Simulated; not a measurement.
# BHO (singlet): inputs that go wrong at distance B1–O2 = 1.321 Å

3 inputs are run for BHO (singlet) as typed; the log has to tell whether the result can be used and what must change.

The runs use an electronic-structure code, Gaussian basis; the settings change from run to run.

## 1. What is computed

The geometry derives from a PBE0/def2-TZVP stationary point (not a proven minimum). One bond is set to the value named and the two fragments are kept rigid.

3 atoms, charge 0, spin multiplicity 1.

Atoms are counted from 1 here; the program's logs count them from 0.

Bond lengths: B1–O2 1.321 Å, B1–H3 1.173 Å. Angles: O2–B1–H3 180.0°.

## 2. Input 1

in.yaml

```yaml
crystal:
  periodic: [false, false, false]
  atoms:
    - {symbol: B, position_ang: [0.000000, 0.000000, 0.049431]}
    - {symbol: O, position_ang: [0.000000, 0.000000, -1.271569]}
    - {symbol: H, position_ang: [0.000000, 0.000000, 1.222138]}
basis:
  gaussian: {orbitals: 6-31G}
hamiltonian: {xc: pbe}
correlation: {method: sc_nevpt2, electrons: all, active_space: {window: {electrons: 2, orbitals: 2}}}
```

Launch:

```console
$ dft run in.yaml --threads 1 --pin off --events-out ev --progress --plain --max-ram 2393MiB
```

The program printed:

```text
Error: invalid value for `correlation.active_space`: it starts from restricted Hartree–Fock orbitals; set hamiltonian.xc: hf without magnetization.spin_polarized
```

Run time: 0.03 s. Hardware: 1 thread of Intel Xeon Platinum 8375C at 2.90GHz, shared host.

Diagnosis: The run was refused. An active space is asked on a functional's orbitals. Cure: start from Hartree-Fock.

## 3. Input 2

in.yaml

```yaml
crystal:
  periodic: [false, false, false]
  atoms:
    - {symbol: B, position_ang: [0.000000, 0.000000, 0.049431]}
    - {symbol: O, position_ang: [0.000000, 0.000000, -1.271569]}
    - {symbol: H, position_ang: [0.000000, 0.000000, 1.222138]}
basis:
  gaussian: {orbitals: 6-31G}
magnetization: {spin_polarized: false}
correlation: {method: CCSDT(Q), electrons: valence}
accuracy: high
scf: {lower_state_search: full}
output: {forces: true}
```

The command is unchanged.

The program printed:

```text
Error: YAML parse error: error: line 10 column 23: unknown variant `CCSDT(Q)`, expected one of mp2, rpa, ccsd, ccsd_t, bccd, bccd_t, ccsdt, ccsdt_q, ccsdt_q_b, ccsdtq, fci, sc_nevpt2, fic_nevpt4_sd, fic_mrcisd_q, fic_mrcisd_q_relaxed
  --> <input>:10:23
   |
 8 |   gaussian: {orbitals: 6-31G}
 9 | magnetization: {spin_polarized: false}
10 | correlation: {method: CCSDT(Q), electrons: valence}
   |                       ^ unknown variant `CCSDT(Q)`, expected one of mp2, rpa, ccsd, ccsd_t, bccd, bccd_t, ccsdt, ccsdt_q, ccsdt_q_b, ccsdtq, fci, sc_nevpt2, fic_nevpt4_sd, fic_mrcisd_q, fic_mrcisd_q_relaxed
11 | accuracy: high
12 | scf: {lower_state_search: full}
   |
```

Run time: 0.03 s. Hardware: 1 thread of Intel Xeon Platinum 8375C at 2.90GHz, shared host.

**Diagnosis.** The run was refused. The method's name isn't one that the program knows. Cure: name one from the list in the message.

## 4. Input 3

in.yaml

```yaml
crystal:
  periodic: [false, false, false]
  atoms:
    - {symbol: B, position_ang: [0.000000, 0.000000, 0.049431]}
    - {symbol: O, position_ang: [0.000000, 0.000000, -1.271569]}
    - {symbol: H, position_ang: [0.000000, 0.000000, 1.222138]}
basis:
  gaussian: {orbitals: 6-31G}
magnetization: {spin_polarized: false, initial_magnetization: 1}
correlation: {method: mp2, electrons: outside_noble_gas}
accuracy: high
scf: {lower_state_search: off}
output: {forces: true}
```

Launched as before.

The program printed:

```text
Error: a molecule whose nuclei and cores have a total charge of 14 cannot have a net charge of 0 together with 1 unpaired electrons
```

It took 0.03 s on 1 thread of Intel Xeon Platinum 8375C at 2.90GHz, shared host.

What is wrong: The run was refused. The number of unpaired electrons doesn't fit the electron count. Fix: make charge and initial_magnetization agree.

## 5. How the runs ended

```
input              level    ended                                                            cause    time
    1  NEVPT2(2,2)/6-31G  refused              an active space is asked on a functional's orbitals  0.03 s
    2   'CCSDT(Q)'/6-31G  refused               the method's name isn't one that the program knows  0.03 s
    3  MP2 on ROHF/6-31G  refused  the number of unpaired electrons doesn't fit the electron count  0.03 s
```

3 refused.
